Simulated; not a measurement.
Job for the program: R-BLYP/def2-TZVPPD on CH4 (SMILES C). Files ending in .json are basis or fitting sets from the Basis Set Exchange.

Input:
```yaml
crystal:
  periodic: [false, false, false]
  atoms:
    - {symbol: C, position_ang: [0.13631089, 0.14782572, -0.19393894]}
    - {symbol: H, position_ang: [-0.86372106, 0.55475764, -0.04579590]}
    - {symbol: H, position_ang: [0.82235242, 0.58571681, 0.52953990]}
    - {symbol: H, position_ang: [0.11510911, -0.93379335, -0.06693690]}
    - {symbol: H, position_ang: [0.47309810, 0.38527346, -1.20189512]}
basis:
  gaussian:
    orbitals: def2-TZVPPD.json
hamiltonian:
  xc: {name: BLYP}
scf: {lower_state_search: off}
```

The log:

```
WARN dft: RAYON_NUM_THREADS=1 ignored (pool sized by the plan → 1); use --threads N
Functional definition: BLYP
these checks for a lower state are left out or cut short: stability, starts, cluster_reference, orbital_swaps, neighbouring_geometries, increment
integrals: 0.01 GiB planned
410 factors; their error is unknown
mean field: 0.20 GiB planned
mean field evaluation 1: about -1093.9054 eV, gradient 6.1e1 eV
mean field evaluation 2: about -1083.7962 eV, gradient 7.9e1 eV
mean field evaluation 4: about -1102.1247 eV, gradient 3.2e-1 eV
mean field evaluation 8: about -1102.1052 eV, gradient 2.5e-3 eV
mean field -1102.10518799 eV, -40.5016186250 hartree, gradient 8.1e-6 eV, S^2 0.000000; 0 other end points of the search recorded, 0 dependent functions left out
reference -1102.10545705 eV, -40.5016285127 hartree; 5, 5 occupied and 100, 100 virtual orbitals, 410 factors
Total energy: -1102.10545705 eV, -40.5016285127 hartree
Checks for a lower state left out: stability, starts, cluster_reference, orbital_swaps, neighbouring_geometries, increment
```

The run converged.

Cost: about 0.7 core-seconds (a rough figure).
